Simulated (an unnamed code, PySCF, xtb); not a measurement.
Complex: HCl (SMILES Cl) (first 2 atoms) with H2S (SMILES S); geometry from B3LYP-D3(BJ)/def2-TZVP, rigid monomers moved along the line of their centres of mass till H2···S3 is 2.15 Å.
(charge 0, multiplicity 1):
```xyz
5

Cl     0.55359     0.18616    -0.62661
H      0.47257     0.34889     0.66054
S      0.29868     0.41716     2.80134
H     -0.83249    -0.30714     2.77851
H      1.06870    -0.67426     2.94468
```

Counterpoise-corrected where a basis set is named; no monomer relaxation. Rows marked so take none.

Rows in 3-21G carry no dispersion term and start afresh at each structure.

The values were computed with the unnamed code (Gaussian orbitals); PySCF for 3-21G rows, the dispersion terms; xtb for the GFN methods.

Question: One of these levels gives -4.02 kcal/mol for the interaction energy. Which?
A) HF/3-21G (no counterpoise)
B) GFN2-xTB
C) GFN-FF
D) PBE0-D4/def2-TZVPPD

Answer: D, PBE0-D4/def2-TZVPPD. The others give -3.49 (GFN-FF), -3.00 (GFN2-xTB), -0.98 (HF/3-21G (no counterpoise))

The unnamed code is an electronic-structure program.
